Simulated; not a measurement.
How far each method lies from UCCSDT(Q) for HC–C–Si, doublet

Geometry: displaced at random from a stationary point.

| atom | x (Å) | y (Å) | z (Å) |
| --- | --- | --- | --- |
| C | 0.0023 | -0.0018 | 0.8164 |
| C | 0.0015 | -0.0180 | -0.4168 |
| Si | 0.0495 | 0.0413 | -2.2587 |
| H | -0.0533 | -0.0215 | 1.8590 |

Basis cc-pVDZ. Only valence electrons are correlated (noble-gas cores frozen), which leaves 13 electrons in 44 orbitals. R marks a restricted (for open shells ROHF) determinant, U an unrestricted one. Active spaces: frontier = (9e, 9o) about the gap.

Full CI isn't at hand for all of this; UCCSDT(Q) serves as the reference, and is uncertain by the last step of the cluster series or more. The frozen core follows each run's orbitals, which can shift R against U totals by a few meV.

Unrestricted rows (U) aren't spin-pure: their determinants' ⟨S²⟩ exceeds S(S+1) by up to 0.19, so they mix in states of higher spin. For open shells CISD is restricted-active-space CI with the open shells as a complete middle space.

```
UHF ⟨S²⟩                          : 0.944
T1 diagnostic (RCCSD)             : 0.0231
largest doubles amplitude (RCCSD) : 0.078
T1 diagnostic (UCCSD)             : 0.0432
```

Task: From what is known of these methods and the diagnostics, rank them by the size of their error in total energy against UCCSDT(Q) in cc-pVDZ, smallest first (an estimate: the text doesn't fix the numbers).
A. UCCSD(T)
B. RCCSDT
C. RCCSD
D. CISD
E. CASSCF (frontier space)

Result: B (4.2 kJ/mol), A (7.6 kJ/mol), C (48.2 kJ/mol), D (147.9 kJ/mol), E (611.9 kJ/mol).

All errors are against UCCSDT(Q) in cc-pVDZ. Within each family the higher level lies nearer, as is usual though not guaranteed.

Cost: 105 timed runs behind this (inputs of 4 atoms) took 0.54 s to 3 min of wall time each (median 7.5 s), on one thread of Arm Neoverse V1. Of these: CCSD(T)/cc-pVDZ (12 runs), 1.7 to 28 s each; CCSDT(Q)/cc-pVDZ (12 runs), 14 s to 3 min each. Launch command: `dft run in.yaml --threads 1 --pin off --events-out ev --progress --plain --max-ram 2393MiB`. This isn't a like-for-like benchmark. The hosts were shared, so the times are rough. The program was a development build.
